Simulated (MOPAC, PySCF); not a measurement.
C4H6, SMILES `C=CC=C` (C–C–C–C torsion 180°), neutral singlet in the gas phase. 

Cartesian coordinates (Å):
SMILES: C=CC=C
```xyz
10

C      1.7502    -0.3960    -0.4916
C      0.6560    -0.1118     0.2164
C     -0.6560     0.1117    -0.3633
C     -1.7502     0.3960     0.3448
H      2.7093    -0.5552    -0.0178
H      1.7164    -0.4777    -1.5719
H      0.7235    -0.0368     1.2984
H     -0.7235     0.0368    -1.4452
H     -1.7164     0.4778     1.4251
H     -2.7093     0.5553    -0.1291
```
Charge 0, multiplicity 1.

All levels are single points at this geometry (B3LYP-D3(BJ)/def2-TZVP); Pople sets use spherical d functions. Orbital energies aren't observables, and empty levels follow the basis.

B3LYP/6-311+G** in PySCF gives HOMO (eV) = -6.63.

Q: Estimate the HOMO (eV) from each of these levels: B3LYP-D3(BJ)/def2-TZVP in PySCF; B3LYP/3-21G in PySCF; B3LYP/6-31G* in PySCF; BP86/6-31G* in PySCF; M06-2X/6-31G* in PySCF; PBE/6-31G* in PySCF; SVWN5/6-31G* in PySCF; HF/3-21G in PySCF; HF/6-31G* in PySCF; AM1 in MOPAC; PM3 in MOPAC; PM7 in MOPAC.

A: 
```json
[
 {"level": "B3LYP-D3(BJ)/def2-TZVP in PySCF", "HOMO (eV)": "-6.60"},
 {"level": "B3LYP/3-21G in PySCF", "HOMO (eV)": "-6.32"},
 {"level": "B3LYP/6-31G* in PySCF", "HOMO (eV)": "-6.25"},
 {"level": "BP86/6-31G* in PySCF", "HOMO (eV)": "-5.56"},
 {"level": "M06-2X/6-31G* in PySCF", "HOMO (eV)": "-7.66"},
 {"level": "PBE/6-31G* in PySCF", "HOMO (eV)": "-5.47"},
 {"level": "SVWN5/6-31G* in PySCF", "HOMO (eV)": "-5.63"},
 {"level": "HF/3-21G in PySCF", "HOMO (eV)": "-8.73"},
 {"level": "HF/6-31G* in PySCF", "HOMO (eV)": "-8.64"},
 {"level": "AM1 in MOPAC", "HOMO (eV)": "-9.37"},
 {"level": "PM3 in MOPAC", "HOMO (eV)": "-9.45"},
 {"level": "PM7 in MOPAC", "HOMO (eV)": "-9.62"}
]
```
